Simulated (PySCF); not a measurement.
# C3H4O (propargyl alcohol) at 4 levels

Wanted: a comparison of 4 runs (M06-L/def2-SVPD, PBE/def2-SVPD, revPBE/def2-SVPD, CCSD(T)/def2-SVPD) of C3H4O (propargyl alcohol). 

The results are computed with PySCF 2.14.0.

**1. The system as given**

C3H4O has 8 atoms, charge 0, and is taken as a singlet. As SMILES, `C#CCO`. The C1–H5 distance was set to 1.384 Å, away from the relaxed value.

Bond lengths: C1–C2 1.200 Å, C2–C3 1.458 Å, C3–O4 1.410 Å, C3–H6 1.099 Å, C3–H7 1.093 Å, O4–H8 0.961 Å. Angles: C1–C2–C3 178.1°, C2–C3–O4 113.4°, C2–C3–H6 108.8°, C2–C3–H7 109.6°, O4–C3–H6 111.4°, O4–C3–H7 106.3°, C3–O4–H8 108.1°, H6–C3–H7 107.1°. A long bond or contact: C1–H5 1.384 Å.

**2. The energy at M06-L/def2-SVPD (run 1)**

Contents of run.py:

```python
from pyscf import gto, dft

mol = gto.M(
    atom='''
C       -0.495862       1.179927      -0.886248
C        0.028158       0.422687      -0.116388
C        0.657048      -0.532743       0.787852
O       -0.141422      -1.665393       1.049362
H       -1.103180       2.063540      -1.761060
H        1.635738      -0.817513       0.377252
H        0.840488      -0.057033       1.754502
H       -0.439992      -2.020713       0.207752
''',
    spin=0,
    verbose=3,
    basis='def2-svpd',
    max_memory=1860,
    charge=0,
)

myscf = dft.RKS(mol, xc='m06-l')
myscf.conv_tol = 1e-10
myscf.grids.level = 5
myscf.kernel()
if not myscf.converged:
    myscf = myscf.newton().run(myscf.mo_coeff, myscf.mo_occ)

etot = myscf.e_tot
print(f'total energy: {etot:.8f} hartree')
```

Run with:

```sh
$ OMP_NUM_THREADS=1 python run.py
```

What it wrote:

```text
converged SCF energy = -191.658731176258
total energy: -191.65873118 hartree
```

Wall time 60 s (1 thread of Arm Neoverse V1, shared host); peak memory 0.67 GiB.

**3. A single-point energy at PBE/def2-SVPD (run 2)**

Contents of input.py:

```python
from pyscf import gto, dft

mol = gto.Mole()
mol.atom = '''
C     -0.937043     2.229739    -1.674766
C      0.053211     0.798763    -0.219941
C      1.241641    -1.006738     1.488825
O     -0.267249    -3.147137     1.983007
H     -2.084708     3.899525    -3.327921
H      3.091097    -1.544876     0.712903
H      1.588292    -0.107777     3.315528
H     -0.831464    -3.818594     0.392594
'''
mol.max_memory = 1860
mol.verbose = 3
mol.unit = 'bohr'
mol.basis = 'def2-svpd'
mol.build()

myscf = dft.RKS(mol, xc='pbe')
myscf.conv_tol = 1e-10
myscf.grids.level = 5
myscf.kernel()
if not myscf.converged:
    myscf = myscf.newton().run(myscf.mo_coeff, myscf.mo_occ)

energy = myscf.e_tot
print('Final energy', energy)
```

Run with:

```sh
$ OMP_NUM_THREADS=1 python input.py
```

What it wrote:

```text
converged SCF energy = -191.459537274392
Final energy -191.4595372743922
```

Wall time 24 s (1 thread of Arm Neoverse V1, shared host); peak memory 0.61 GiB.

Run 3 isn't shown in full; the table further down has it.

**4. The energy at CCSD(T)/def2-SVPD (run 4)**

Contents of run.py:

```python
from pyscf import gto, cc

mol = gto.M(
    atom='''
C     -0.495862     1.179927    -0.886248
C      0.028158     0.422687    -0.116388
C      0.657048    -0.532743     0.787852
O     -0.141422    -1.665393     1.049362
H     -1.103180     2.063540    -1.761060
H      1.635738    -0.817513     0.377252
H      0.840488    -0.057033     1.754502
H     -0.439992    -2.020713     0.207752
''',
    spin=0,
    basis='def2-svpd',
    max_memory=1860,
    verbose=4,
)

mf = mol.RHF()
mf.conv_tol = 1e-10
mf.kernel()
if not mf.converged:
    mf = mf.newton().run(mf.mo_coeff, mf.mo_occ)

mycc = cc.CCSD(mf, frozen=4)
mycc.kernel()
e_t = mycc.ccsd_t()
e_tot = mycc.e_tot + e_t
print('E(%s) = %.9f' % ('CCSD(T)', e_tot))
```

Run with:

```sh
$ OMP_NUM_THREADS=1 python run.py
```

What it wrote:

```text
PySCF version 2.14.0

[... 68 lines left out ...]
converged SCF energy = -190.531501738978
[... 12 lines left out ...]
Init t2, MP2 energy = -191.138681873531  E_corr(MP2) -0.607180134552877
[... 11 lines left out ...]
CCSD converged
[... 2 lines left out ...]
E(CCSD(T)) = -191.191931868
```

Run time: 1.7 min. Hardware: 1 thread of Arm Neoverse V1, shared host; peak memory 1.5 GiB.

**5. The series**

```csv
run,level,integration grid,frozen core orbitals,energy (Eh),dipole moment (D) of the reference,HOMO energy (eV),LUMO energy (eV),wall time
1,M06-L/def2-SVPD,5,–,-191.658731,1.51,-6.77,-0.77,60 s
2,PBE/def2-SVPD,5,–,-191.459537,1.56,-6.52,-0.93,24 s
3,revPBE/def2-SVPD,5,–,-191.640211,1.53,-6.48,-0.93,24 s
4,CCSD(T)/def2-SVPD,–,4,-191.191932,1.83,-10.83,2.51,1.7 min
```

**6. Outcome**

| quantity | value |
| --- | --- |
| run 4: total energy | -191.19193 Eh |
| run 4: dipole moment (Hartree–Fock density) | 1.83 D |
| run 4: HOMO energy (Hartree–Fock orbitals) | -10.83 eV |
| run 4: LUMO energy (Hartree–Fock orbitals) | 2.51 eV |
| run 4: HOMO–LUMO gap (Hartree–Fock orbitals) | 13.34 eV |
| run 4: correlation energy (4 core orbitals frozen) | -660.4 mEh |
| run 4: (T) correction | -24.69 mEh |
| run 4: T1 diagnostic | 0.013 |

In words: Among the runs that give it from their own density at one geometry, the dipole moment runs from 1.51 D (M06-L/def2-SVPD) to 1.56 D (PBE/def2-SVPD). Among the like runs compared (one geometry, species and surroundings), the HOMO–LUMO gap runs from 5.55 eV (revPBE/def2-SVPD) to 6.01 eV (M06-L/def2-SVPD). Totals of different functionals can't be ranked against each other. All runs together took 3.5 min, the longest 1.7 min.
